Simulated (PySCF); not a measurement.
# NEVPT2(2,4)/def2-TZVP run of HS− (hydrosulfide)

Aim: the vertical singlet–triplet gap of HS− (hydrosulfide) at NEVPT2(2,4)/def2-TZVP, from 2 runs. The job is set up through a Python script.

The results are computed with PySCF 2.14.0.

2 further runs of the same task are left out: 2 set aside as unsound or not needed.

## Step 1: The structure to begin with

HS−: 2 atoms, total charge -1, spin state singlet. As SMILES, `[SH-]`. The shape is that of a PBE0-D4/def2-TZVPD optimisation.

Bond lengths: S1–H2 1.346 Å.

## Step 2: A single-point energy at NEVPT2(2,4)/def2-TZVP

File run.py:

```python
import numpy
from pyscf import gto, scf, mp, mcscf, mrpt

mol = gto.Mole()
mol.atom = 'S 0.574700 -0.187900 0.295500; H -0.574700 0.187900 -0.295500'
mol.verbose = 3
mol.max_memory = 1860
mol.spin = 0
mol.charge = -1
mol.basis = 'def2-tzvp'
mol.build()

myscf = mol.RHF()
myscf.conv_tol = 1e-10
myscf.kernel()
if not myscf.converged:
    myscf = myscf.newton().run(myscf.mo_coeff, myscf.mo_occ)

pt = mp.MP2(scf.addons.convert_to_uhf(myscf)).run()
noons, natorbs = mcscf.addons.make_natural_orbitals(pt)
print('natural occupations', numpy.round(noons[:40], 4))
cas = mcscf.CASSCF(myscf, 4, 2)
cas.fix_spin_(ss=0.0)
cas.natorb = True
cas.kernel(natorbs)
e_pt2 = mrpt.NEVPT(cas).kernel()
etot = cas.e_tot + e_pt2
print('Final energy', etot)
```

The run is started by

```bash
OMP_NUM_THREADS=1 python run.py
```

The log of the run:

```text
converged SCF energy = -398.127765572068
E(UMP2) = -398.412346911503  E_corr = -0.284581339435565
E(SCS-UMP2) = -398.406529263926  E_corr = -0.278763691857984
natural occupations [2.0000e+00 1.9992e+00 1.9979e+00 1.9979e+00 1.9977e+00 1.9782e+00
 1.9553e+00 1.9517e+00 1.9517e+00 2.8500e-02 1.8100e-02 1.8100e-02
 1.7900e-02 1.7900e-02 1.3500e-02 1.3500e-02 1.1400e-02 8.3000e-03
 2.8000e-03 1.8000e-03 1.7000e-03 1.7000e-03 1.6000e-03 1.6000e-03
 1.1000e-03 1.1000e-03 1.1000e-03 1.1000e-03 1.0000e-03 9.0000e-04
 9.0000e-04 8.0000e-04 8.0000e-04 6.0000e-04 5.0000e-04 4.0000e-04
 4.0000e-04 4.0000e-04 3.0000e-04 3.0000e-04]
CASSCF energy = -398.147242845072
CASCI E = -398.147242845072  E(CI) = -0.925856617102227  S^2 = 0.0000000
Sr    (-1)',   E = 0.00000000001988
Si    (+1)',   E = -0.01029938532887
Sijrs (0)  ,   E = -0.16934248033262
Sijr  (+1) ,   E = -0.02015178734574
Srsi  (-1) ,   E = -0.02284897895211
Srs   (-2) ,   E = -0.00363057249674
Sij   (+2) ,   E = -0.00637483799838
Sir   (0)' ,   E = -0.02816474609174
Nevpt2 Energy = -0.260812788526321
Final energy -398.4080556335981
```

It took 4.2 s on 1 thread of Arm Neoverse V1, shared host; peak memory 0.13 GiB.

## Step 3: The triplet, same level

File input.py:

```python
import numpy
from pyscf import gto, scf, mp, mcscf, mrpt

mol = gto.M(
    atom='S 0.574700 -0.187900 0.295500; H -0.574700 0.187900 -0.295500',
    verbose=3,
    charge=-1,
    max_memory=1860,
    basis='def2-tzvp',
    spin=2,
)

mf = scf.ROHF(mol)
mf.conv_tol = 1e-10
mf.kernel()
if not mf.converged:
    mf = mf.newton().run(mf.mo_coeff, mf.mo_occ)

pt = mp.MP2(scf.addons.convert_to_uhf(mf)).run()
noons, natorbs = mcscf.addons.make_natural_orbitals(pt)
print('natural occupations', numpy.round(noons[:40], 4))
cas = mcscf.CASSCF(mf, 4, 2)
cas.fix_spin_(ss=2.0)
cas.natorb = True
cas.kernel(natorbs)
e_pt2 = mrpt.NEVPT(cas).kernel()
e_final = cas.e_tot + e_pt2
print(f'total energy: {e_final:.8f} hartree')
```

The run is started by

```bash
OMP_NUM_THREADS=1 python input.py
```

The log of the run:

```text
converged SCF energy = -397.970208062055
E(UMP2) = -398.235252621796  E_corr = -0.265044559741053
E(SCS-UMP2) = -398.228033022639  E_corr = -0.257824960583337
natural occupations [2.0000e+00 1.9992e+00 1.9979e+00 1.9978e+00 1.9977e+00 1.9756e+00
 1.9575e+00 1.9540e+00 9.9200e-01 9.9000e-01 1.9700e-02 1.7100e-02
 1.4500e-02 1.3200e-02 1.3000e-02 1.2700e-02 1.2600e-02 7.1000e-03
 6.4000e-03 3.0000e-03 1.8000e-03 1.7000e-03 1.6000e-03 1.6000e-03
 1.5000e-03 1.2000e-03 1.0000e-03 9.0000e-04 9.0000e-04 9.0000e-04
 9.0000e-04 7.0000e-04 7.0000e-04 7.0000e-04 5.0000e-04 5.0000e-04
 4.0000e-04 4.0000e-04 3.0000e-04 3.0000e-04]
CASSCF energy = -397.972339598910
CASCI E = -397.972339598910  E(CI) = -0.374219795767146  S^2 = 2.0000000
Sr    (-1)',   E = -0.00000000003410
Si    (+1)',   E = -0.00806327761428
Sijrs (0)  ,   E = -0.15857540417780
Sijr  (+1) ,   E = -0.03283116135068
Srsi  (-1) ,   E = -0.03643826124636
Srs   (-2) ,   E = -0.00105768225693
Sij   (+2) ,   E = -0.00534970788371
Sir   (0)' ,   E = -0.02704568613761
Nevpt2 Energy = -0.269361180701460
total energy: -398.24170078 hartree
```

Wall time 2 s (1 thread of Arm Neoverse V1, shared host); peak memory 0.13 GiB.

## Step 4: Results

At NEVPT2(2,4)/def2-TZVP:

| quantity | value |
| --- | --- |
| singlet: total energy | -398.40806 Eh |
| singlet: HOMO energy (Hartree–Fock orbitals) | -2.07 eV |
| singlet: LUMO energy (Hartree–Fock orbitals) | 10.11 eV |
| singlet: HOMO–LUMO gap (to an unbound level, set by the basis) | 12.18 eV |
| triplet: total energy | -398.24170 Eh |
| vertical energy of the triplet above the singlet | 4.527 eV |

In words: At this shape the triplet lies 4.53 eV (437 kJ/mol) above the singlet. For an anion a state so high probably lies above electron detachment. The HOMO (triplet) lies at positive energy, 7.25 eV: the electron is unbound at this level or held by a compact basis; values depend on the basis.
